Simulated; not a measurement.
A nudged elastic band was laid between two geometries of ClH3Si + H3N (9 atoms, charge 0, multiplicity 1).

Level of theory: RKS PBE0-D4/def2-SVP.

```
movable images  : 5
climbing image  : yes
spring          : 5.0 eV/Å²
optimiser       : quadratic models (default)
start path      : through a guess of the saddle point
force threshold : 0.03 eV/Å
iteration limit : 60
end points      : relaxed
```

Image 0:

```xyz
9
Properties=species:S:1:pos:R:3
Si 0.269 0.027 0.011
Cl 0.558 0.225 2.069
H 1.673 0.067 -0.516
H -0.435 1.193 -0.585
H -0.282 -1.300 -0.367
N -2.312 -0.049 0.995
H -3.106 -0.218 0.380
H -2.489 0.830 1.479
H -2.326 -0.774 1.711
```

Image 6:

```xyz
9
Properties=species:S:1:pos:R:3
Si -0.449 -0.011 -0.419
Cl -0.271 0.506 3.317
H 0.601 -0.981 -0.006
H 0.029 1.395 -0.323
H -0.844 -0.295 -1.834
N -1.782 -0.179 0.729
H -2.169 -1.114 0.836
H -2.550 0.482 0.627
H -1.015 0.198 2.248
```

**Question.** What changes between the two ends?

**Answer.** Bonds broken: Si1–Cl2, N6–H9. Bonds formed: Si1–N6, Cl2–H9. ClH3Si + H3N becomes ClH + H5NSi.

**Question.** What energy profile does the band end with?

**Answer.** The forces met the threshold. The highest image is number 3 of 0 to 6, 0.66 eV above the first end and 0.32 eV above the last; the last end lies 0.34 eV above the first. A vibrational analysis at the climbing image gives one clearly imaginary mode, 143i cm⁻¹: a first-order saddle point. The orbitals stay closed-shell, which can raise the energy where a bond breaks towards radicals; this wasn't checked here.

| image | path coordinate (Å) | energy (eV) | Si1–Cl2 (Å) | N6–H9 (Å) | Si1–N6 (Å) |
| --- | --- | --- | --- | --- | --- |
| 0 | 0.00 | 0.00 | 2.09 | 1.02 | 2.76 |
| 1 | 1.51 | 0.01 | 2.09 | 1.02 | 2.86 |
| 2 | 3.01 | 0.39 | 2.20 | 1.02 | 2.17 |
| 3 | 4.52 | 0.66 | 2.74 | 1.09 | 1.89 |
| 4 | 4.97 | 0.56 | 3.04 | 1.33 | 1.82 |
| 5 | 5.42 | 0.37 | 3.41 | 1.65 | 1.78 |
| 6 | 5.87 | 0.34 | 3.77 | 1.74 | 1.77 |

**Question.** What is the geometry of the highest image?

**Answer.** 
```xyz
9
Properties=species:S:1:pos:R:3
Si -0.326 0.065 -0.131
Cl 0.239 0.677 2.477
H 0.713 -0.953 0.132
H -0.028 1.505 -0.284
H -0.955 -0.346 -1.444
N -1.861 -0.219 0.929
H -2.186 -1.188 0.935
H -2.647 0.387 0.684
H -1.400 0.072 1.877
```

**Question.** What are the harmonic wavenumbers there?

**Answer.** 143i, 166, 315, 374, 531, 540, 607, 831, 852, 909, 990, 1020, 1210, 1530, 1539, 2135, 2292, 2332, 2451, 3514, 3608 cm⁻¹.

Run time: 4.3 min on 1 thread of Arm Neoverse V2 (shared host), peak memory 0.16 GiB.
